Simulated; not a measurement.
System: sum formula H7Si3O2, net charge 0, doublet state. It need not be the lowest isomer of its formula. SMILES: [SiH2]O[SiH2]O[SiH3]
Coordinates optimised at B3LYP-D3(BJ)/def2-TZVP:
```
O
Si 1 1.6298
O 2 1.6341 1 110.83
Si 1 1.6397 2 148.47 3 48.91
Si 3 1.6427 2 149.05 1 -1.21
H 2 1.4734 1 107.96 4 167.75
H 2 1.4762 6 111.81 1 -120.56
H 4 1.4775 1 108.43 2 -166.77
H 4 1.4807 8 109.76 1 120.20
H 4 1.4817 8 109.80 9 119.98
H 5 1.4873 3 107.74 2 167.32
H 5 1.4905 11 110.32 3 119.82
```
Charge 0, spin multiplicity 2.


Property: enthalpy of formation at 298 K (from the atomisation energy, B3LYP-D3(BJ)/def2-TZVP harmonic zero-point and thermal terms from the program, and the atoms' enthalpies of formation in the G2/97 table, which holds older values for B and Si; no spin-orbit terms, and no core term in the frozen-core levels), in kcal/mol. Cores are frozen in the correlated levels unless marked. Open shells are spin-unrestricted. No spin-orbit coupling. Non-relativistic. The coupled-cluster limit lacks core correlation, which all-electron functionals hold. CBS marks a two-point X^-3 extrapolation of the correlation energy; Hartree-Fock from the larger set.

```csv
level,program,enthalpy of formation at 298 K (kcal/mol)
revPBE-D4/def2-TZVPD,unnamed code + dftd4,-111.7
B3LYP/def2-TZVPD,unnamed code,-127.2
PBE0/def2-SVP,unnamed code,-100.1
PBE0/def2-TZVP,unnamed code,-116.0
```

Question: What does CCSD(T)/CBS(cc-pV(T+d)Z,cc-pV(Q+d)Z) give?

Answer: -147.2 kcal/mol
